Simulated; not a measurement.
For hcp Na (model structure), PBE (PAW) gives:

- lattice parameter a = 3.746 Å
- lattice parameter c = 6.111 Å

What does r²SCAN (plane waves, PAW) give for the same quantities?


- lattice constant a: 3.769 Å (grows by 0.6 %)
- lattice parameter c: 6.154 Å (goes up by 0.7 %)

Changes are worked out from the printed values.

Unless a cell is named, each level is at its own relaxed cell (PBE 37.13, r²SCAN 37.84 Å³/atom).

The program's density-functional and Hartree–Fock values are scalar-relativistic unless marked +SOC, with PAW data made under PBE.

A model structure was made by putting elements into a prototype or built by hand; it is no filed structure, need not be a known phase, and can be a saddle point held by its symmetry.
